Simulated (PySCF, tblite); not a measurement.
# C₃HNO: protonation

Aim: compute the protonation of C₃HNO (`N#CC=C=O`).

Computed with tblite 0.8.0 and PySCF 2.14.0 and routines of our own; the level stands in each step. Atoms count from 0.

## 1. The system as given

6 atoms, charge 0, multiplicity 1; geometry from: start built from the parent or by distance geometry.

## 2. Geometry optimisation with GFN2-xTB

Job settings and geometry (Å):

```
{"job": {"kind": "relax", "xc": "GFN2-xTB", "basis": "xTB"}, "charge": 0, "multiplicity": 1}
N      2.261900    -0.748900     0.064900
C      1.220000    -0.194400     0.127800
C     -0.021300     0.462600     0.270900
C     -1.146200    -0.187000    -0.038200
O     -2.199800    -0.839600    -0.271300
H     -0.108300     1.511300     0.575700
```

Command:

```bash
> OMP_NUM_THREADS=1 python redox_run.py task.json out
```

The driver reads the jobs from task.json and runs them one after another.

The program printed:

```text
step      E/eV     max force
  0    -375.88822    8.019
  1    -375.20944   17.715
  2    -376.40540    3.590
  3    -376.45802    2.227
  4    -376.48754    2.548
  5    -376.50724    0.234
  6    -376.50951    0.139
  7    -376.51073    0.127
  8    -376.51130    0.107
  9    -376.51235    0.082
 10    -376.51271    0.075
 11    -376.51299    0.064
 12    -376.51323    0.057
 13    -376.51342    0.038
 14    -376.51350    0.025
 15    -376.51353    0.021
 16    -376.51356    0.017
 17    -376.51359    0.018
 18    -376.51361    0.015
 19    -376.51363    0.016
 20    -376.51366    0.028
 21    -376.51371    0.035
 22    -376.51376    0.028
 23    -376.51379    0.013
 24    -376.51380    0.009
```

Relaxation path: (the energy doesn't fall at every step)

```
step  energy from step 0 (eV)  largest force (eV/Å)
   0                   0.0000                8.0192
   1                   0.6788               17.7154
   2                  -0.5172                3.5903
   3                  -0.5698                2.2274
   4                  -0.5993                2.5479
   5                  -0.6190                0.2336
   6                  -0.6213                0.1389
   7                  -0.6225                0.1270
   8                  -0.6231                0.1071
   9                  -0.6241                0.0820
  10                  -0.6245                0.0751
  11                  -0.6248                0.0641
  12                  -0.6250                0.0566
  13                  -0.6252                0.0377
  14                  -0.6253                0.0249
  15                  -0.6253                0.0215
  16                  -0.6253                0.0169
  17                  -0.6254                0.0180
  18                  -0.6254                0.0151
  19                  -0.6254                0.0155
  20                  -0.6254                0.0278
  21                  -0.6255                0.0347
  22                  -0.6255                0.0282
  23                  -0.6256                0.0131
  24                  -0.6256                0.0093
```

Close pairs (by a distance rule), those that changed most:

```
 bond  before (Å)  after (Å)  change (Å)
C3–O4       1.261      1.154      -0.107
N0–C1       1.182      1.145      -0.037
C2–C3       1.335      1.304      -0.032
C2–H5       1.096      1.078      -0.017
C1–C2       1.412      1.405      -0.006
```

The end geometry stands in the next job.

## 3. Harmonic vibrations with GFN2-xTB

Job settings and geometry (Å):

```
{"job": {"kind": "ir", "xc": "GFN2-xTB", "basis": "xTB"}, "charge": 0, "multiplicity": 1}
N      2.231893    -0.686731     0.067973
C      1.196661    -0.203091     0.144437
C     -0.056514     0.424516     0.246718
C     -1.163075    -0.209667    -0.023565
O     -2.138299    -0.777899    -0.263161
H     -0.064421     1.456852     0.557459
```

The program printed:

```text
mode    cm-1     km/mol
  1     129.3      6.53
  2     389.0      0.05
  3     389.2      1.76
  4     447.5     27.26
  5     580.2     54.63
  6     604.1     13.65
  7     979.3     15.21
  8    1047.5     31.31
  9    1385.7     13.38
 10    2284.9   1474.49
 11    2390.8    146.83
 12    3084.0     13.80
ZPE 82.013  H(298)-E 97.164  G(298)-E 9.683 kJ/mol  S 293.41 J/(mol K)
```

The strongest bands and the atoms that carry them (share of the mass-weighted mode):

```
cm⁻¹  km/mol                               atoms
 448    27.3           C3 71 %, O4 16 %, C2 11 %
 580    54.6           H5 48 %, C2 29 %, C1 19 %
 604    13.7           C3 51 %, C1 26 %, O4 11 %
 979    15.2  C2 47 %, N0 20 %, H5 13 %, C1 11 %
1048    31.3                             H5 79 %
2285  1474.5                    C3 66 %, O4 21 %
2391   146.8                    C1 58 %, N0 36 %
3084    13.8                             H5 93 %
```

## 4. Relaxing the molecule at PBE0-D3(BJ)/def2-SVP

Settings changed since step 3:

```diff
@@ -1,2 +1,2 @@
-{"job": {"kind": "ir", "xc": "GFN2-xTB", "basis": "xTB"}, "charge": 0, "multiplicity": 1}
+{"job": {"xc": "PBE0", "basis": "def2-SVP", "d3": "d3bj", "grid": 1, "kind": "geom"}, "charge": 0, "multiplicity": 1}
 N      2.231893    -0.686731     0.067973
```

The program printed:

```text
step   0  E = -244.37716831  max force = 0.035119
step   1  E = -244.37927001  max force = 0.002432
step   2  E = -244.37930410  max force = 0.000963
step   3  E = -244.37931189  max force = 0.000382
step   4  E = -244.37931407  max force = 0.000362
optimisation converged
```

Wall time 7.5 s (1 thread of Arm Neoverse V1, shared host).

Relaxation path:

```
step  energy from step 0 (eV)  largest force component (eV/Å)
   0                   0.0000                          1.8059
   1                  -0.0572                          0.1251
   2                  -0.0581                          0.0495
   3                  -0.0583                          0.0196
   4                  -0.0584                          0.0186
```

Close pairs (by a distance rule), those that changed most:

```
 bond  before (Å)  after (Å)  change (Å)
C2–C3       1.304      1.330      +0.027
C2–H5       1.078      1.094      +0.016
N0–C1       1.145      1.161      +0.015
C1–C2       1.405      1.415      +0.010
C3–O4       1.154      1.151      -0.003
```

The end geometry stands in the next job.

```
                         at the end point                 value
  point group (found at 0.08 Å tolerance)                    Cs
rotational constants (GHz, main isotopes)  30.035, 2.784, 2.548
                        dipole moment (D)                  3.57
```

## 5. Harmonic vibrations (C3HNO): PBE0-D3(BJ)/def2-SVP

Job settings and geometry (Å):

```
{"job": {"xc": "PBE0", "basis": "def2-SVP", "d3": "d3bj", "grid": 2, "kind": "hessian"}, "charge": 0, "multiplicity": 1}
N      2.275668    -0.672530     0.024638
C      1.228991    -0.179642     0.116274
C     -0.043015     0.430419     0.231817
C     -1.166261    -0.247967     0.013156
O     -2.151325    -0.814815    -0.169059
H     -0.140640     1.485106     0.506942
```

The program printed:

```text
coarse grid: 6032 points
cycle   1  E = -244.2121164124  dE =  8.877e-01  |g| = 7.514e-01  |ddm| = 3.099e+00
cycle   2  E = -243.6501948078  dE =  5.619e-01  |g| = 1.825e+00  |ddm| = 1.832e+00
cycle   3  E = -244.3322774678  dE = -6.821e-01  |g| = 1.674e-01  |ddm| = 1.322e+00
cycle   4  E = -244.3385893794  dE = -6.312e-03  |g| = 7.405e-02  |ddm| = 2.356e-01
cycle   5  E = -244.3399588199  dE = -1.369e-03  |g| = 1.203e-02  |ddm| = 7.797e-02
cycle   6  E = -244.3399827115  dE = -2.389e-05  |g| = 7.730e-03  |ddm| = 1.477e-02
cycle   7  E = -244.3399947470  dE = -1.204e-05  |g| = 1.697e-03  |ddm| = 6.106e-03
cycle   8  E = -244.3399954095  dE = -6.625e-07  |g| = 2.136e-04  |ddm| = 1.719e-03
final grid: 61200 points
cycle   9  E = -244.3792993913  dE =  3.727e-06  |g| = 9.828e-03  |ddm| = 1.854e-02
cycle  10  E = -244.3792260414  dE =  7.335e-05  |g| = 2.161e-02  |ddm| = 2.079e-02
cycle  11  E = -244.3793185550  dE = -9.251e-05  |g| = 1.029e-03  |ddm| = 1.479e-02
cycle  12  E = -244.3793187363  dE = -1.813e-07  |g| = 5.352e-04  |ddm| = 1.147e-03
cycle  13  E = -244.3793188010  dE = -6.469e-08  |g| = 3.697e-05  |ddm| = 3.879e-04
cycle  14  E = -244.3793188014  dE = -3.607e-10  |g| = 1.039e-05  |ddm| = 4.803e-05
cycle  15  E = -244.3793188014  dE = -2.120e-11  |g| = 4.821e-06  |ddm| = 1.769e-05
converged SCF energy = -244.3793188014

mode    cm-1
  1     140.4
  2     403.5
  3     418.9
  4     524.3
  5     611.4
  6     661.3
  7     995.6
  8    1116.3
  9    1432.7
 10    2315.3
 11    2394.8
 12    3211.7
ZPE 85.091  H(298)-E 99.772  G(298)-E 13.042 kJ/mol  S 290.90 J/(mol K)
```

Wall time 35 s (1 thread of Arm Neoverse V1, shared host); peak memory 1.1 GiB.

Zero-point energy 85.09 kJ/mol (xTB gave 82.01).

## 6. Single point (C3HNO): wB97X-D3(BJ)/def2-TZVP

Geometry: PBE0-D3(BJ)/def2-SVP.

Job settings and geometry (Å):

```
{"job": {"kind": "sp", "xc": "wB97X", "basis": "def2-TZVP", "d3": "d3bj", "grid": 2}, "charge": 0, "multiplicity": 1}
N      2.275668    -0.672530     0.024638
C      1.228991    -0.179642     0.116274
C     -0.043015     0.430419     0.231817
C     -1.166261    -0.247967     0.013156
O     -2.151325    -0.814815    -0.169059
H     -0.140640     1.485106     0.506942
```

The program printed:

```text
coarse grid: 6032 points
cycle   1  E = -244.8369300769  dE =  1.015e+00  |g| = 8.598e-01  |ddm| = 2.293e+00
cycle   2  E = -244.6230814281  dE =  2.138e-01  |g| = 1.443e+00  |ddm| = 1.347e+00
cycle   3  E = -245.0083363448  dE = -3.853e-01  |g| = 9.027e-02  |ddm| = 8.182e-01
cycle   4  E = -245.0098767333  dE = -1.540e-03  |g| = 4.898e-02  |ddm| = 1.058e-01
cycle   5  E = -245.0104737457  dE = -5.970e-04  |g| = 1.108e-02  |ddm| = 4.137e-02
cycle   6  E = -245.0105107765  dE = -3.703e-05  |g| = 6.626e-03  |ddm| = 1.751e-02
cycle   7  E = -245.0105221881  dE = -1.141e-05  |g| = 2.104e-03  |ddm| = 5.388e-03
cycle   8  E = -245.0105244377  dE = -2.250e-06  |g| = 5.933e-04  |ddm| = 4.138e-03
final grid: 61200 points
cycle   9  E = -245.0023072450  dE = -2.294e-05  |g| = 4.707e-03  |ddm| = 5.307e-02
cycle  10  E = -245.0023037960  dE =  3.449e-06  |g| = 6.580e-03  |ddm| = 5.389e-03
cycle  11  E = -245.0023108301  dE = -7.034e-06  |g| = 3.249e-04  |ddm| = 2.964e-03
cycle  12  E = -245.0023108410  dE = -1.088e-08  |g| = 3.099e-04  |ddm| = 4.111e-04
cycle  13  E = -245.0023108604  dE = -1.939e-08  |g| = 4.862e-05  |ddm| = 2.057e-04
cycle  14  E = -245.0023108611  dE = -6.885e-10  |g| = 1.409e-05  |ddm| = 5.859e-05
converged SCF energy = -245.0023108611
```

It took 4.3 s on 1 thread of Arm Neoverse V1, shared host; peak memory 0.6 GiB.

## 7. Geometry optimisation with GFN2-xTB

This step treats C3H2NO+, `[NH+]#CC=C=O`.

Job settings and geometry (Å):

```
{"job": {"kind": "relax", "xc": "GFN2-xTB", "basis": "xTB"}, "charge": 1, "multiplicity": 1}
N      2.291900    -0.678600     0.019400
C      1.218300    -0.171000     0.093300
C     -0.025600     0.422800     0.235000
C     -1.168800    -0.233300    -0.007400
O     -2.154500    -0.818700    -0.157700
H     -0.151600     1.483400     0.498200
H      3.201100    -1.134400     0.098100
```

The program printed:

```text
step      E/eV     max force
  0    -377.88868    3.181
  1    -377.57703    9.513
  2    -378.01189    0.816
  3    -378.03700    0.531
  4    -378.05841    0.793
  5    -378.05077    1.564
  6    -378.06590    0.183
  7    -378.06720    0.161
  8    -378.07051    0.157
  9    -378.07121    0.128
 10    -378.07229    0.114
 11    -378.07339    0.147
 12    -378.07425    0.119
 13    -378.07467    0.065
 14    -378.07497    0.067
 15    -378.07528    0.090
 16    -378.07557    0.086
 17    -378.07580    0.062
 18    -378.07605    0.062
 19    -378.07643    0.105
 20    -378.07693    0.125
 21    -378.07736    0.092
 22    -378.07756    0.035
 23    -378.07764    0.036
 24    -378.07774    0.060
 25    -378.07785    0.069
 26    -378.07793    0.043
 27    -378.07797    0.019
 28    -378.07800    0.027
 29    -378.07803    0.039
 30    -378.07806    0.032
 31    -378.07807    0.012
 32    -378.07807    0.003
```

Along the way: (the energy doesn't fall at every step)

```
step  energy from step 0 (eV)  largest force (eV/Å)
   0                   0.0000                3.1814
   1                   0.3117                9.5131
   2                  -0.1232                0.8165
   3                  -0.1483                0.5309
   4                  -0.1697                0.7928
   5                  -0.1621                1.5637
   6                  -0.1772                0.1829
   7                  -0.1785                0.1608
   8                  -0.1818                0.1572
   9                  -0.1825                0.1282
  10                  -0.1836                0.1142
  11                  -0.1847                0.1465
  12                  -0.1856                0.1193
  13                  -0.1860                0.0652
  14                  -0.1863                0.0675
  15                  -0.1866                0.0902
  16                  -0.1869                0.0862
  17                  -0.1871                0.0619
  18                  -0.1874                0.0624
  19                  -0.1877                0.1049
  20                  -0.1882                0.1249
  21                  -0.1887                0.0924
  22                  -0.1889                0.0348
  23                  -0.1890                0.0357
  24                  -0.1891                0.0598
  25                  -0.1892                0.0689
  26                  -0.1892                0.0425
  27                  -0.1893                0.0188
  28                  -0.1893                0.0273
  29                  -0.1893                0.0389
  30                  -0.1894                0.0317
  31                  -0.1894                0.0117
  32                  -0.1894                0.0032
```

Close pairs (by a distance rule), those that changed most:

```
 bond  before (Å)  after (Å)  change (Å)
C1–C2       1.386      1.351      -0.034
N0–C1       1.190      1.156      -0.034
C3–O4       1.156      1.128      -0.028
N0–H6       1.020      1.000      -0.020
C2–H5       1.100      1.090      -0.010
C2–C3       1.340      1.333      -0.007
```

The end geometry stands in the next job.

## 8. Infrared spectrum with GFN2-xTB

Job settings and geometry (Å):

```
{"job": {"kind": "ir", "xc": "GFN2-xTB", "basis": "xTB"}, "charge": 1, "multiplicity": 1}
N      2.273093    -0.640187     0.031738
C      1.203177    -0.215032     0.135808
C     -0.020404     0.353612     0.210651
C     -1.183944    -0.262885     0.003959
O     -2.193674    -0.738757    -0.161029
H     -0.055958     1.412293     0.467770
H      3.188515    -1.038890     0.089855
```

The program printed:

```text
mode    cm-1     km/mol
  1     134.8    114.67
  2     137.8     37.16
  3     375.9      7.35
  4     405.2     44.53
  5     481.5     35.90
  6     537.7    143.86
  7     592.6     96.86
  8     622.0     13.03
  9     996.9     17.17
 10    1028.6      9.46
 11    1439.1    112.13
 12    2320.7   1789.62
 13    2373.0    129.45
 14    2964.2    137.19
 15    3526.7    833.56
ZPE 107.285  H(298)-E 124.547  G(298)-E 33.109 kJ/mol  S 306.69 J/(mol K)
```

Which atoms move in the most intense modes:

```
cm⁻¹  km/mol                      atoms
 135   114.7  H6 37 %, N0 28 %, C1 18 %
 538   143.9           H6 61 %, C3 20 %
 593    96.9           H5 44 %, C2 38 %
1439   112.1           C2 73 %, O4 14 %
2321  1789.6  C3 48 %, O4 20 %, C1 18 %
2373   129.4  C1 47 %, C3 20 %, N0 19 %
2964   137.2                    H5 93 %
3527   833.6           H6 89 %, N0 10 %
```

## 9. Optimising the geometry at PBE0-D3(BJ)/def2-SVP

This step treats C₃H₂NO+, `[NH+]#CC=C=O`.

Settings changed since step 8:

```diff
@@ -1,2 +1,2 @@
-{"job": {"kind": "ir", "xc": "GFN2-xTB", "basis": "xTB"}, "charge": 1, "multiplicity": 1}
+{"job": {"xc": "PBE0", "basis": "def2-SVP", "d3": "d3bj", "grid": 1, "kind": "geom"}, "charge": 1, "multiplicity": 1}
 N      2.273093    -0.640187     0.031738
```

The program printed:

```text
step   0  E = -244.69673869  max force = 0.021315
step   1  E = -244.69817590  max force = 0.006621
step   2  E = -244.69822363  max force = 0.005020
step   3  E = -244.69850005  max force = 0.001278
step   4  E = -244.69850256  max force = 0.000312
optimisation converged
```

Run time: 8.6 s. Hardware: 1 thread of Arm Neoverse V1, shared host.

Along the way:

```
step  energy from step 0 (eV)  largest force component (eV/Å)
   0                   0.0000                          1.0961
   1                  -0.0391                          0.3405
   2                  -0.0404                          0.2581
   3                  -0.0479                          0.0657
   4                  -0.0480                          0.0160
```

Close pairs (by a distance rule), those that changed most:

```
 bond  before (Å)  after (Å)  change (Å)
C1–C2       1.351      1.377      +0.026
C2–C3       1.333      1.353      +0.020
N0–H6       1.000      1.014      +0.014
C2–H5       1.090      1.099      +0.009
C3–O4       1.128      1.133      +0.004
N0–C1       1.156      1.154      -0.001
```

The final coordinates are the input of the step that follows.

```
                         at the end point                 value
  point group (found at 0.08 Å tolerance)                    Cs
rotational constants (GHz, main isotopes)  29.969, 2.653, 2.437
```

[end of part 1 of 4]
